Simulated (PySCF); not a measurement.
# C2H2S (ethynethiol) at CCSD(T)/ma-def2-SVP

Aim: the vertical ionisation energy of C2H2S (ethynethiol) at CCSD(T)/ma-def2-SVP, from 2 runs. The job is set up through a Python script.

The results are computed with PySCF 2.14.0.

### Step 1. The system as given

C2H2S: 5 atoms, total charge 0, spin state singlet. SMILES: `C#CS`. The shape is that of a PBE0-D4/def2-TZVP optimisation.

Bond lengths: C1–C2 1.204 Å, C2–S3 1.679 Å, C1–H4 1.064 Å, S3–H5 1.346 Å. Angles: C1–C2–S3 175.2°, C2–C1–H4 179.3°, C2–S3–H5 96.7°.

### Step 2. The energy at CCSD(T)/ma-def2-SVP

File run.py:

```python
from pyscf import gto, cc

molecule = gto.M(
    atom='''
C   -1.196800  -0.342000   0.001900
C    0.000700  -0.223700   0.026100
S    1.678900  -0.197600   0.083400
H   -2.256800  -0.433400  -0.021800
H    1.823900   1.123100  -0.131000
''',
    max_memory=1860,
    verbose=3,
    basis='ma-def2-svp',
    charge=0,
    spin=0,
)

mf = molecule.RHF()
mf.conv_tol = 1e-10
mf.kernel()
if not mf.converged:
    mf = mf.newton().run(mf.mo_coeff, mf.mo_occ)

mycc = cc.CCSD(mf, frozen=7)
mycc.kernel()
e_t = mycc.ccsd_t()
e_final = mycc.e_tot + e_t
print(f'total energy: {e_final:.8f} hartree')
```

Run with:

```bash
$ OMP_NUM_THREADS=1 python run.py
```

Log:

```text
converged SCF energy = -474.160474523635
E(CCSD) = -474.55826769725  E_corr = -0.397793173615442
CCSD(T) correction = -0.0161514307872536
total energy: -474.57441913 hartree
```

Run time: 4.5 s. Hardware: 1 thread of Arm Neoverse V1, shared host; peak memory 0.19 GiB.

### Step 3. The doublet cation at the same level

File job.py:

```python
from pyscf import gto, cc

mol = gto.Mole()
mol.atom = [
    ('C', (-1.196800, -0.342000, 0.001900)),
    ('C', (0.000700, -0.223700, 0.026100)),
    ('S', (1.678900, -0.197600, 0.083400)),
    ('H', (-2.256800, -0.433400, -0.021800)),
    ('H', (1.823900, 1.123100, -0.131000)),
]
mol.max_memory = 1860
mol.charge = 1
mol.basis = 'ma-def2-svp'
mol.spin = 1
mol.verbose = 3
mol.build()

calc0 = mol.UHF()
calc0.conv_tol = 1e-10
calc0.kernel()
if not calc0.converged:
    calc0 = calc0.newton().run(calc0.mo_coeff, calc0.mo_occ)

mycc = cc.CCSD(calc0, frozen=7)
mycc.kernel()
e_t = mycc.ccsd_t()
e_tot = mycc.e_tot + e_t
print(f'total energy: {e_tot:.8f} hartree')
```

Run with:

```bash
$ OMP_NUM_THREADS=1 python job.py
```

Log:

```text
converged SCF energy = -473.847489977035  <S^2> = 0.90019547  2S+1 = 2.1449433
E(UCCSD) = -474.2210025645967  E_corr = -0.3735125875615617
UCCSD(T) correction = -0.0160383750073853
total energy: -474.23704094 hartree
```

It took 19 s on 1 thread of Arm Neoverse V1, shared host; peak memory 0.5 GiB.

### Step 4. What came out

At CCSD(T)/ma-def2-SVP, 7 core orbitals frozen:

```
                                                                  quantity          value
                                               singlet C2H2S: total energy  -474.57442 Eh
                       singlet C2H2S: dipole moment (Hartree–Fock density)         1.08 D
                        singlet C2H2S: HOMO energy (Hartree–Fock orbitals)       -9.62 eV
                        singlet C2H2S: LUMO energy (Hartree–Fock orbitals)        2.00 eV
                      singlet C2H2S: HOMO–LUMO gap (Hartree–Fock orbitals)       11.62 eV
                singlet C2H2S: correlation energy (7 core orbitals frozen)     -413.9 mEh
                                             singlet C2H2S: (T) correction     -16.15 mEh
                                              singlet C2H2S: T1 diagnostic          0.013
                                              doublet cation: total energy  -474.23704 Eh
doublet cation: HOMO energy (Hartree–Fock orbitals) (highest over α and β)      -18.12 eV
 doublet cation: LUMO energy (Hartree–Fock orbitals) (lowest over α and β)       -7.53 eV
               doublet cation: correlation energy (7 core orbitals frozen)     -389.6 mEh
                                            doublet cation: (T) correction     -16.04 mEh
                         doublet cation: ⟨S²⟩ of the reference determinant          0.900
                                             doublet cation: T1 diagnostic          0.031
                        vertical ionisation energy (to the doublet cation)       9.181 eV
```

Removing an electron at fixed nuclei costs 9.18 eV (886 kJ/mol). The triples (singlet C2H2S) make up 3.9 % of the correlation energy. ⟨S²⟩ (doublet cation) is 0.90 where a pure doublet has 0.75: the reference is spin-contaminated. Mulliken charges (doublet cation) of the mean-field density run from -0.11 on C2 to +0.57 on S3. The triples (doublet cation) make up 4.1 % of the correlation energy.
